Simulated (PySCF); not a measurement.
Compound: chloroketene, C₂HClO.
SMILES with atom numbers: `[O:1]=[C:2]=[CH:3][Cl:4]` (hydrogens: H5 on C3)

The closed-shell ground state was solved at several levels (PySCF, density fitting, gas phase, non-relativistic). Isolated species at its PBE0-D3(BJ)/def2-SVP geometry, gas phase.

```tsv
level	basis functions	HOMO (eV)	LUMO (eV)	gap (eV)	dipole (D)
PBE0/pcSseg-1	80	-7.01	-2.14	4.87	1.21
PBE0/def2-SVPD	98	-7.06	-2.22	4.84	1.26
```

(1) What might CAM-B3LYP/pcSseg-2 (165 basis functions) give for the same quantities?

(2) Over all these levels, which gives the widest orbital gap and which the narrowest?

(3) How far do the dipole and the HOMO energy spread over the levels?

Answers

(1) HOMO -8.33 eV, LUMO -0.89 eV, gap 7.44 eV, dipole 1.27 D.

(2) CAM-B3LYP/pcSseg-2 (range-separated hybrid) has the widest, 7.44 eV, and PBE0/def2-SVPD (global hybrid, 25 % exact exchange) the narrowest, 4.84 eV. Functional and basis both differ between the two, so the spread mixes both effects.

(3) The dipole runs from 1.21 to 1.27 D (mean 1.25 D) and the HOMO from -8.33 to -7.01 eV.

Wall times with 5 atoms in the input: PBE0/pcSseg-1 NMR shielding, 3.2 s; CAM-B3LYP/pcSseg-2 NMR shielding, 8.6 s; TDDFT PBE0/def2-SVPD, 11 s. They ran on one thread (processor not recorded). Each time covers all that its run computed.
